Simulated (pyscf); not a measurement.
Single points on ωB97X-D3(BJ)/def2-SVP structures (PySCF, gas phase). MP2 and CC: frozen core, UHF for open shells. ΔMP2 is the change of the MP2 total energy from the triple- to the quadruple-zeta basis.

Task: PBE/def2-TZVP puts the barrier of AuH (SMILES [AuH]) + Cl–Cl (SMILES ClCl) → Cl–Au (SMILES [Cl][Au]) + HCl (SMILES Cl) (net exchange, whose saddle is the cleavage of Cl–Cl at gold; singlet surface; Au–H, Cl–Cl broken, Au–Cl, Cl–H formed) at -2.9 kcal/mol and the reaction energy at -36.6 kcal/mol, from the separated reactants. What do M06-2X/def2-TZVP, ωB97M-D3(BJ)/def2-TZVP, CCSD(T)/def2-TZVPP + ΔMP2(QZVPP) give on the same structures?

Result: M06-2X: ΔE‡ = 13.9 kcal/mol, ΔE = -44.6 kcal/mol; ωB97M-D3(BJ): ΔE‡ = 10.9 kcal/mol, ΔE = -45.1 kcal/mol; CCSD(T): ΔE‡ = 5.0 kcal/mol, ΔE = -42.2 kcal/mol. PBE's barrier lies under all of them, by 7.9 to 16.8 kcal/mol. Its reaction energy lies over all of them, by 5.6 to 8.5 kcal/mol. Low barriers are usual for a GGA, whose delocalisation error favours stretched bonds. On the reactant side the descent ends in an adduct with a Au–Cl contact, 15.0 kcal/mol under the separated species and 19.7 kcal/mol under the saddle at ωB97X-D3(BJ)/def2-TZVP. On the product side the descent ends in an adduct with a Au–Cl contact, 24.6 kcal/mol under the separated species and 77.6 kcal/mol under the saddle at ωB97X-D3(BJ)/def2-TZVP. At PBE the saddle lies under the separated reactants, which points to a path from their complex (located at ωB97X-D3(BJ) alone). What is counted as formed (Au–Cl) is already present as a longer contact in the reactant adduct; forming that adduct is a step of its own. At the saddle Cl–Cl is stretched while Au–H is still intact and H is far from both Cl atoms; H–Cl forms only later on the way down. This is the saddle that the search found; another between the same sides may lie lower. The saddle was run spin-restricted, and that solution is unstable towards spin polarisation, so a lower broken-symmetry solution exists, biradical character is likely and single-reference numbers are less safe. The CCSD(T) − MP2 part came from the unnamed code, without density fitting, on the same reference. The frozen core leaves the outer d or s,p core shells of the metals and heavy elements correlated in the MP2 and CC values, and def2-TZVPP describes them poorly, which can shift differences by a few kcal/mol. Elements past Kr carry the def2 core potentials, without spin-orbit coupling.
